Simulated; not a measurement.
We consider CaCO₃ (R-3c, No. 167), described by rVV10 (plane waves, PAW).

Numerical settings: plane-wave cutoff 520 eV, 8×8×8 k mesh, Fermi–Dirac smearing 0.01 eV, scalar-relativistic PAW data made under PBE.

Energies at three volumes about the minimum:

| V (Å³/atom) | E − E_lowest (meV/atom) |
|---|---|
| 12.151 | 1.24 |
| 12.399 | 0.00 |
| 12.647 | 1.18 |

Question: Fit a parabola by hand: where is the minimum, and what is the bulk modulus?

Answer: Slopes: (0.00 − 1.24)/(12.399 − 12.151) = -5.000 and (1.18 − 0.00)/(12.647 − 12.399) = 4.758 meV/Å³. Curvature E″ = 2 × (4.758 − (-5.000))/(12.647 − 12.151) = 39.347 meV/Å⁶. From the middle of the first interval, the slope vanishes at V0 = 12.2750 − (-5.000)/39.347 = 12.402 Å³/atom. B = V0 E″ = 12.402 × 39.347 meV/Å³ × 0.1602 GPa per meV/Å³ = 78.2 GPa. The full Birch–Murnaghan fit to all volumes gives V0 = 12.398 Å³/atom and B0 = 77.9 GPa.

Shape and atoms are relaxed at each volume.

Note: the bulk modulus comes from volumes at which shape and atoms were relaxed.
